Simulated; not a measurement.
System: rock-salt CaTe. Method: PBE-D3(BJ) (PAW).

Numerical settings: plane-wave cutoff 520 eV, 10×10×10 k mesh, Fermi–Dirac smearing 0.01 eV, scalar-relativistic PAW data made under PBE.

The cell is scaled about its equilibrium volume:

| V (Å³/atom) | P (GPa) | direct gap at Γ (eV) | smallest gap on the k mesh (eV) |
|---|---|---|---|
| 29.200 | 2.91 | 2.855 | 1.226 |
| 29.821 | 1.84 | 2.885 | 1.296 |
| 30.442 | 0.88 | 2.911 | 1.362 |
| 31.064 | 0.00 | 2.934 | 1.424 |
| 31.685 | -0.79 | 2.953 | 1.481 |
| 32.306 | -1.50 | 2.970 | 1.535 |
| 32.927 | -2.15 | 2.985 | 1.585 |

The fundamental gap (1.42 eV at the equilibrium volume, with added k points) lies elsewhere than Γ–Γ.

Spin–orbit coupling is not included; with these elements it can move the gap by several tenths of an eV or more.
